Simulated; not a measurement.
A made-up structure of C2H3OS (charge -1), closed shell:

```xyz
7
angstrom
O -1.1086 1.2733 0.2318
C 0.2883 0.6559 0.3204
C 0.5559 -0.7432 -0.1566
S -0.8614 -1.8536 -0.9165
H -1.6895 0.4478 -0.2225
H 1.1241 1.3953 0.8012
H 1.6912 -1.1756 -0.0578
```

It is relaxed with PBE-D4/def2-SVPD and then PBE0-D4/def2-TZVPD. Atoms count as bonded within 1.22 times the sum of their covalent radii (H–H: 0.88 Å). The end point is not checked to be a true minimum.

Problem. Does its bonding change? (A judgement: the text doesn't fix the answer.)

Solution. The calculation gives: No: no bond forms or breaks.

Where it ends: The first stage lowers the energy by 1.71 eV in 6 steps. It ends as C₂H₃OS ([OH][CH][CH][S]), total charge -1:
O1  (-0.990, 1.137, 0.207)
C2  (0.257, 0.586, 0.286)
C3  (0.496, -0.664, -0.140)
S4  (-0.769, -1.655, -0.818)
H5  (-1.508, 0.400, -0.199)
H6  (1.004, 1.246, 0.715)
H7  (1.510, -1.049, -0.051)
(Å)

Labels in which every atom is bracketed show which atoms are joined, not bond orders.

For scale, one of the runs: PBE0-D4/def2-TZVPD relaxation, 187 basis functions, launched by `dft run in.yaml --threads 2 --pin off --events-out ev --progress --plain --max-ram 4352MiB`. The run took about 26 s on 2 CPU threads of an Arm Neoverse V2 (shared host).
